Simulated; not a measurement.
Reactions of `OC1CCS1`.

Gas-phase electronic energies from the program, PBE0-D4/def2-TZVP geometries. CBS: MP2 limit from def2 TZ/QZ plus the TZ coupled-cluster correction, frozen cores. This one scheme is used for every species, atoms too. Functionals use def2-TZVPP. No spin–orbit coupling; open shells (•) take unrestricted orbitals. Spin–orbit coupling would lower the free atoms: a little for C, O, S. One conformer a species, not always the lowest.

| reaction | B2PLYP (eV) | PBE-D4 (eV) | HF/CBS(def2) (eV) |
| --- | --- | --- | --- |
| `OC1CCS1` + H₂ → `C1CSC1` + H₂O | -0.87 | -0.75 | -1.01 |
| `OC1CCS1` → `CCC(=O)S` | -1.00 | -0.93 | -1.04 |
| `OC1CCS1` → `SC1COC1` | 0.69 | 0.72 | 0.55 |
| `OC1CCS1` → 3 C• + 6 H• + O• + S• | 43.73 | 45.65 | 31.44 |
| `OC1CCS1` + CH₄ → `CC1CCS1` + H₂O | -0.23 | -0.21 | -0.22 |
| `OC1CCS1` → `C=C(S)OC` | 0.31 | 0.40 | 0.24 |
| `OC1CCS1` → `CCSC=O` | -0.79 | -0.76 | -0.75 |
| `OC1CCS1` → `C=C(O)SC` | -0.05 | 0.00 | -0.06 |
| `OC1CCS1` → `C/C(S)=C/O` | -0.15 | -0.09 | -0.16 |

Problem. Give the CCSD(T)/CBS values in the same order. (Estimate.)

Solution. The program gave: -0.90, -0.81, 0.73, 44.31, -0.34, 0.45, -0.60, 0.05, -0.07 eV.

Largest T1 diagnostic: 0.015, for `CCSC=O`.

Wall-clock times of runs on species here (2 to 13 atoms): PBE-D4/def2-TZVPP single point (12 runs), 0.1 to 4.5 s each; CCSD(T)/def2-TZVPP single point (12 runs), 0.1 s to 5.7 min each. They ran on 2 to 4 threads of various Arm Neoverse processors (where recorded). Some hosts were shared with other jobs. The program was a development build.
